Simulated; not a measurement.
Job for the program: R-PBE/def2-TZVPPD on CH6Si (SMILES C[SiH3]). Files ending in .json are basis or fitting sets from the Basis Set Exchange.

Input:
```yaml
crystal:
  periodic: [false, false, false]
  atoms:
    - {symbol: C, position_ang: [-0.16648332, 1.04262679, 3.78299490]}
    - {symbol: Si, position_ang: [0.21139293, -0.71782473, 3.26646398]}
    - {symbol: H, position_ang: [-1.15865120, 1.11218436, 4.23247084]}
    - {symbol: H, position_ang: [-0.13479883, 1.71355993, 2.92309525]}
    - {symbol: H, position_ang: [0.56250709, 1.39448355, 4.51531681]}
    - {symbol: H, position_ang: [0.16363024, -1.63870880, 4.42765178]}
    - {symbol: H, position_ang: [1.55020644, -0.81301684, 2.63744143]}
    - {symbol: H, position_ang: [-0.78841603, -1.19145762, 2.27182156]}
basis:
  gaussian:
    orbitals: def2-TZVPPD.json
hamiltonian:
  xc: {name: PBE}
scf: {lower_state_search: off}
```

**Question.** Predict the final total energy.

**Answer.** -331.0087 hartree.
